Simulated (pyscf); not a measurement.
## Substitution at Si: F–N•–F + SiH₄ → F–N(F)–SiH₃ + H•

Gas phase, doublet surface, charge 0. Bonds broken: Si4–H5. Bonds formed: N2–Si4. PySCF, gas phase, ωB97X-D3(BJ)/def2-SVP geometries.

Transition state (Å):

```xyz
8

F      0.8350     0.0352     0.8833
N     -0.4339     0.5455     0.7124
F     -1.2118    -0.2429     1.5326
Si    -0.9532     0.1483    -1.0920
H     -1.3041    -0.6528    -2.5387
H     -2.3411     0.6627    -1.0046
H     -0.7000    -1.3393    -0.9377
H      0.0611     0.9921    -1.7685
```

One imaginary mode, 712i cm⁻¹; descent along it reached the two sides named.

| bond | change | reactant side (Å) | saddle | product side |
|---|---|---|---|---|
| Si4–H5 | breaks | 1.492 | 1.691 | 3.4 |
| N2–Si4 | forms | 3.3 | 1.919 | 1.832 |

Electronic energies relative to the separated reactants (kcal/mol):

```
level                   barrier  reaction energy
----------------------  -------  ---------------
ωB97X-D3(BJ)/def2-TZVP     39.0            +33.0
PBE/def2-TZVP              26.8            +33.1
r²SCAN/def2-TZVP           29.6            +35.3
B3LYP-D3(BJ)/def2-TZVP     34.0            +34.8
PBE0-D3(BJ)/def2-TZVP      33.2            +33.1
M06-2X/def2-TZVP           34.4            +28.4
ωB97M-D3(BJ)/def2-TZVP     38.0            +32.0
HF/def2-TZVP               59.4            +38.0
```

With ωB97M-D3(BJ)/def2-TZVP energies and thermal terms (ideal gas, 1 atm, RRHO with modes under 100 cm⁻¹ raised to 100, one conformer, R ln 2 for rigid chiral ones), in kcal/mol:

| T (K) | ΔH‡ | ΔG‡ | ΔH | ΔG |
|---|---|---|---|---|
| 298 | 36.0 | 45.6 | +30.1 | +32.6 |
| 600 | 37.0 | 55.0 | +31.6 | +34.7 |
| 900 | 38.0 | 63.8 | +33.0 | +35.9 |
| 1200 | 39.0 | 72.2 | +34.2 | +36.7 |

At PBE, r²SCAN, B3LYP-D3(BJ) this geometry lies under the product side: in single points on another level's saddle the reverse barrier vanishes, and the forward threshold there is about the reaction energy. The same reactants have a lower exit, to F–NH–F + SiH₃• (barrier +24.1 kcal/mol at ωB97M-D3(BJ), against +38.0 kcal/mol here). F–N(F)–SiH₃ lies 202.4 kcal/mol over its isomer H₂N–SiH(F)–F, and others may lie lower still (electronic energy, ωB97M-D3(BJ)). This is the saddle that the search found; another between the same sides may lie lower. The angle at the attacked Si is 164°.
